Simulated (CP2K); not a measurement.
**SOF2 (thionyl fluoride) at PBE/TZV2P-MOLOPT-PBE-GTH (core potential)**

What is the vertical ionisation energy of SOF2 (thionyl fluoride) at PBE/TZV2P-MOLOPT-PBE-GTH (core potential)? 

Program for the calculation: CP2K 2026.2.

## Step 1: Starting point

SOF2 has 4 atoms, charge 0, and is taken as a singlet. SMILES: `O=S(F)F`. The shape is that of a PBE0-D4/def2-TZVP optimisation.

Bond lengths: O1–S2 1.419 Å, S2–F3 1.588 Å, S2–F4 1.588 Å. Angles: O1–S2–F3 106.5°, O1–S2–F4 106.4°, F3–S2–F4 93.0°.

## Step 2: The energy at PBE/TZV2P-MOLOPT-PBE-GTH (core potential)

mol.inp

```
&FORCE_EVAL
    METHOD QS
    &DFT
        BASIS_SET_FILE_NAME BASIS_MOLOPT_UZH
        POTENTIAL_FILE_NAME POTENTIAL_UZH
        &QS
            METHOD GPW
            EPS_DEFAULT 1.0E-10
        &END QS
        &MGRID
            CUTOFF 400
            REL_CUTOFF 50
            NGRIDS 4
        &END MGRID
        # isolated system
        &POISSON
            PERIODIC NONE
            POISSON_SOLVER MULTIPOLE
        &END POISSON
        &SCF
            SCF_GUESS ATOMIC
            EPS_SCF 1.0E-06
            MAX_SCF 30
            &OT
                MINIMIZER DIIS
                PRECONDITIONER FULL_ALL
            &END OT
            &OUTER_SCF
                EPS_SCF 1.0E-06
                MAX_SCF 10
            &END OUTER_SCF
        &END SCF
        # exchange and correlation
        &XC
            &XC_FUNCTIONAL PBE
            &END XC_FUNCTIONAL
        &END XC
        &PRINT
            &MOMENTS
                PERIODIC F
                REFERENCE COM
                MAX_MOMENT 1
            &END MOMENTS
            &MO_CUBES
                NLUMO 5
                NHOMO -1
                WRITE_CUBE F
            &END MO_CUBES
            &HIRSHFELD OFF
            &END HIRSHFELD
        &END PRINT
    &END DFT
    # structure
    &SUBSYS
        # box in angstrom
        &CELL
            ABC 9.1 8.2 9.3
            PERIODIC NONE
        &END CELL
        &COORD
            O      0.932400     0.066600    -1.017800
            S     -0.151300    -0.426200    -0.245700
            F     -1.124400     0.804200     0.000400
            F      0.343300    -0.444600     1.263100
        &END COORD
        &TOPOLOGY
            &CENTER_COORDINATES
            &END CENTER_COORDINATES
        &END TOPOLOGY
        &KIND O
            BASIS_SET TZV2P-MOLOPT-PBE-GTH-q6
            POTENTIAL GTH-PBE-q6
        &END KIND
        &KIND S
            BASIS_SET TZV2P-MOLOPT-PBE-GTH-q6
            POTENTIAL GTH-PBE-q6
        &END KIND
        &KIND F
            BASIS_SET TZV2P-MOLOPT-PBE-GTH-q7
            POTENTIAL GTH-PBE-q7
        &END KIND
    &END SUBSYS
&END FORCE_EVAL
&GLOBAL
    PROJECT_NAME mol
    RUN_TYPE ENERGY
    PRINT_LEVEL MEDIUM
&END GLOBAL
```

Launch:

```bash
OMP_NUM_THREADS=1 cp2k.psmp -i mol.inp > mol.out 2>&1
```

Log:

```text
CP2K| version string:                                       CP2K version 2026.2
[...]
 GLOBAL| Method name                                                        CP2K
[...]
 GLOBAL| Run type                                                         ENERGY
[...]
 DFT| Spin restricted Kohn-Sham (RKS) calculation                            RKS
 DFT| Multiplicity                                                             1
[...]
 DFT| Charge                                                                   0
[...]
 FUNCTIONAL| PBE:
 QS| Method:                                                                 GPW
[...]
 QS| Density cutoff [a.u.]:                                                200.0
[...]
 QS| Relative density cutoff [a.u.]:                                        25.0
[...]
                             - Atoms:                                          4
[...]
                             - Spherical basis functions:                    116
[...]
 Number of electrons:                                                         26
[...]
     1 OT DIIS     0.15E+00    3.1     0.14362790       -72.3839816870 -7.24E+01
[...]
    29 OT DIIS     0.15E+00    2.5     0.00000074       -74.7252084557 -9.60E-11
  *** SCF run converged in    29 steps ***
[...]
  Overlap energy of the core charge distribution:               0.00000046975827
  Self energy of the core charge distribution:               -194.42116112846938
  Core Hamiltonian energy:                                     53.65949536932763
  Hartree energy:                                              81.16798855089766
  Exchange-correlation energy:                                -15.13153171722775
  Total energy:                                               -74.72520845571356
[...]
                     Mulliken Population Analysis
 #  Atom  Element  Kind  Atomic population                           Net charge
       1     O        1          6.281703                             -0.281703
       2     S        2          5.321359                              0.678641
       3     F        3          7.198198                             -0.198198
       4     F        3          7.198740                             -0.198740
 # Total charge                             26.000000                  0.000000
[...]
  Dipole moment [Debye]
    X= -0.1041128E+01 Y= -0.1093601E+01 Z=  0.1161492E+00  Total=      1.5143978
[...]
 WARNING : did not converge in ot_eigensolver
 number of iterations          299  exceeded maximum
 current gradient / target gradient   1.6341097446805623E-003  /    1.0000000000000001E-005
[...]
 HOMO - LUMO gap [eV] :    5.947104
 ENERGY| Total FORCE_EVAL ( QS ) energy [hartree]            -74.725208455713556
[...]
```

It took 90 s on 1 thread of AMD EPYC (Zen 3), shared host; peak memory 0.67 GiB.

## Step 3: The doublet cation, same level

run.inp

```
&GLOBAL
   PROJECT_NAME run
   RUN_TYPE ENERGY
   PRINT_LEVEL MEDIUM
&END

&FORCE_EVAL
   METHOD Quickstep
   &DFT
      BASIS_SET_FILE_NAME BASIS_MOLOPT_UZH
      POTENTIAL_FILE_NAME POTENTIAL_UZH
      CHARGE 1
      MULTIPLICITY 2
      LSD T
      &QS
         METHOD GPW
         EPS_DEFAULT 1.0E-10
      &END
      &MGRID
         CUTOFF 400
         REL_CUTOFF 50
         NGRIDS 4
      &END
      &POISSON
         PERIODIC NONE
         POISSON_SOLVER MULTIPOLE
      &END
      &SCF
         SCF_GUESS ATOMIC
         EPS_SCF 1.0E-06
         MAX_SCF 50
         &OT ON
            MINIMIZER DIIS
            PRECONDITIONER FULL_ALL
         &END
         &OUTER_SCF
            EPS_SCF 1.0E-06
            MAX_SCF 10
         &END
      &END
      &XC
         &XC_FUNCTIONAL PBE
         &END
      &END
      &PRINT
         &MOMENTS
            PERIODIC F
            REFERENCE COM
            MAX_MOMENT 1
         &END
         &MO_CUBES
            NLUMO 1
            NHOMO -1
            WRITE_CUBE F
         &END
         &HIRSHFELD OFF
         &END
      &END
   &END
   &SUBSYS
      &CELL
         ABC [angstrom] 9.1 8.2 9.3
         PERIODIC NONE
      &END
      &COORD
         O      0.932400     0.066600    -1.017800
         S     -0.151300    -0.426200    -0.245700
         F     -1.124400     0.804200     0.000400
         F      0.343300    -0.444600     1.263100
      &END
      &TOPOLOGY
         &CENTER_COORDINATES
         &END
      &END
      &KIND O
         BASIS_SET TZV2P-MOLOPT-PBE-GTH-q6
         POTENTIAL GTH-PBE-q6
      &END
      &KIND S
         BASIS_SET TZV2P-MOLOPT-PBE-GTH-q6
         POTENTIAL GTH-PBE-q6
      &END
      &KIND F
         BASIS_SET TZV2P-MOLOPT-PBE-GTH-q7
         POTENTIAL GTH-PBE-q7
      &END
   &END
&END
```

Launch:

```bash
OMP_NUM_THREADS=1 cp2k.psmp run.inp > run.out
```

Log, cut to the lines that bear on the results:

```text
CP2K| version string:                                       CP2K version 2026.2
[...]
 GLOBAL| Method name                                                        CP2K
[...]
 GLOBAL| Run type                                                         ENERGY
[...]
 DFT| Spin unrestricted (spin-polarized) Kohn-Sham calculation               UKS
 DFT| Multiplicity                                                             2
[...]
 DFT| Charge                                                                   1
[...]
 FUNCTIONAL| PBE:
 QS| Method:                                                                 GPW
[...]
 QS| Density cutoff [a.u.]:                                                200.0
[...]
 QS| Relative density cutoff [a.u.]:                                        25.0
[...]
                             - Atoms:                                          4
[...]
                             - Spherical basis functions:                    116
[...]
 Number of electrons:                                                         13
[...]
     1 OT DIIS     0.15E+00    4.8     0.06990910       -71.9639681560 -7.20E+01
[...]
    38 OT DIIS     0.15E+00    5.0     0.00000083       -74.2787018542 -1.24E-09
  *** SCF run converged in    38 steps ***
[...]
  Overlap energy of the core charge distribution:               0.00000046975827
  Self energy of the core charge distribution:               -194.42116112846938
  Core Hamiltonian energy:                                     52.97587778468160
  Hartree energy:                                              81.88930284273160
  Exchange-correlation energy:                                -14.72272182291732
  Total energy:                                               -74.27870185421521
[...]
                     Mulliken Population Analysis
 #  Atom  Element  Kind  Atomic population (alpha,beta) Net charge  Spin moment
       1     O        1         3.237380     2.745187     0.017432     0.492193
       2     S        2         2.578568     2.299066     1.122365     0.279502
       3     F        3         3.591967     3.478246    -0.070214     0.113721
       4     F        3         3.592084     3.477500    -0.069584     0.114584
[...]
  Dipole moment [Debye]
    X= -0.5568256E+00 Y= -0.1559130E+01 Z= -0.9062188E+00  Total=      1.8873722
[...]
 HOMO - LUMO gap [eV] :    1.518907
 ENERGY| Total FORCE_EVAL ( QS ) energy [hartree]            -74.278701854215214
[...]
```

It took 3.5 min on 1 thread of AMD EPYC (Zen 3), shared host; peak memory 0.83 GiB.

## Step 4: Results

Level: PBE/TZV2P-MOLOPT-PBE-GTH (core potential).

| quantity | value |
| --- | --- |
| singlet SOF2: total energy | -74.72521 Eh |
| singlet SOF2: dipole moment | 1.51 D |
| singlet SOF2: HOMO energy | -8.17 eV |
| singlet SOF2: LUMO energy | -2.22 eV |
| singlet SOF2: HOMO–LUMO gap | 5.95 eV |
| doublet cation: total energy | -74.27870 Eh |
| doublet cation: HOMO energy (highest over α and β) | -17.62 eV |
| doublet cation: LUMO energy (lowest over α and β) | -16.10 eV |
| doublet cation: ⟨S²⟩ | 0.756 |
| vertical ionisation energy (to the doublet cation) | 12.150 eV |

In words: Removing an electron at fixed nuclei costs 12.15 eV (1172 kJ/mol). The negative HOMO energy of the first species, 8.17 eV, lies 3.98 eV below that difference.
